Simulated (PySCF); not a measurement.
Complexes of K+

Gas-phase complexes of K+ (charge +1), each in one structure from a short search with a few starts, optimised by PBE0-D3(BJ)/def2-SVPD or PBE0-D3(BJ)/def2-TZVPD; other ways of binding may lie lower. Energies in kcal/mol, wB97M-D3(BJ)/def2-TZVPD, counterpoise-corrected (PySCF): interaction is complex less parts frozen as they stand in it, binding adds what it costs to deform them. Contacts are written partner···K+; electrostatic, Pauli and orbital are terms of the uncorrected same energy, whose rest is dispersion or correlation.

Frequency runs check all these structures; an imaginary mode is left, so that the point isn't a minimum, in the complex with borohydride (208i cm⁻¹). 1 further partner within 0.25 kcal/mol of a listed one is not ranked.

Task: Order these partners of K+ by binding energy, strongest first: carbon disulfide, methanol, borohydride, thiocyanate, methylamine, hydrogen sulfide.

Result: borohydride (-111.1), thiocyanate (-106.6), methylamine (-20.0), methanol (-18.6), hydrogen sulfide (-10.3), carbon disulfide (-7.0).
```json
{"partner": "borohydride", "contact": "H···K", "distance (Å)": "2.36", "binding": "-111.1", "interaction": "-111.3", "electrostatic": "-126.7", "Pauli": "29.3", "orbital": "-13.6"}
{"partner": "thiocyanate", "contact": "C···K", "distance (Å)": "2.68", "binding": "-106.6", "interaction": "-107.9", "electrostatic": "-111.3", "Pauli": "18.4", "orbital": "-14.6"}
{"partner": "methylamine", "contact": "N···K", "distance (Å)": "2.75", "binding": "-20.0", "interaction": "-20.1", "electrostatic": "-23.4", "Pauli": "11.1", "orbital": "-7.0"}
{"partner": "methanol", "contact": "O···K", "distance (Å)": "2.60", "binding": "-18.6", "interaction": "-18.6", "electrostatic": "-19.9", "Pauli": "8.2", "orbital": "-6.3"}
{"partner": "hydrogen sulfide", "contact": "S···K", "distance (Å)": "3.24", "binding": "-10.3", "interaction": "-10.4", "electrostatic": "-9.7", "Pauli": "5.6", "orbital": "-5.7"}
{"partner": "carbon disulfide", "contact": "S···K", "distance (Å)": "3.41", "binding": "-7.0", "interaction": "-7.1", "electrostatic": "-2.1", "Pauli": "3.1", "orbital": "-7.4"}
```

Cost: 13 timed runs behind this (inputs of 3 to 8 atoms) took 4.9 s to 8.4 min of wall time each (median 36 s), on one thread of various Arm Neoverse and Intel Xeon processors. The hosts were shared, so the times are rough.
